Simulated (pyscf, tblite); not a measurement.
**Routes from H₃C–Zn–Cl + H atom (H•)**

Candidate steps break at most two bonds and form at most two. Each was searched with GFN2-xTB (tblite) first. Optimised with ωB97X-D3(BJ)/def2-SVP in PySCF. Energies: ωB97M-D3(BJ)/def2-TZVP, eV, from the separated reactants, doublet surface; ΔG‡ with ideal gas, 1 atm, RRHO with modes under 100 cm⁻¹ raised to 100, one conformer, R ln 2 for chiral ones without a mode under 150 cm⁻¹.

```json
[
 {"products": "CH₄ + [Cl–Zn]•", "type": "substitution at C", "ΔE‡": "0.68", "ΔE": "-1.58", "ΔG‡ 298 K": "1.02", "ΔG‡ 900 K": "1.66", "ν‡ (cm⁻¹)": "1476i"},
 {"products": "[H₃C–Zn]• + HCl", "type": "atom transfer", "ΔE‡": "0.77", "ΔE": "+0.15", "ν‡ (cm⁻¹)": "836i"}
]
```

Candidates for which no direct saddle was found, with how the search ended (this doesn't prove that none exists):
- •H₂C–Zn–Cl + H₂: saddle found joins the same species on both sides
- :HC–Zn–Cl + H₂ + H: reactants did not stay apart at GFN2-xTB
- CH₃ + Cl–ZnH: saddle found joins the same species on both sides

Plain bond fissions and candidates not yet searched are not listed, and one of them may be faster. Each barrier is that of the saddle found; lower ones may exist. The term symbol of open-shell Cl–Zn was not checked; spin-orbit terms and orbital degeneracy are left out. Elements up to Kr have no core potential and no relativistic terms here.
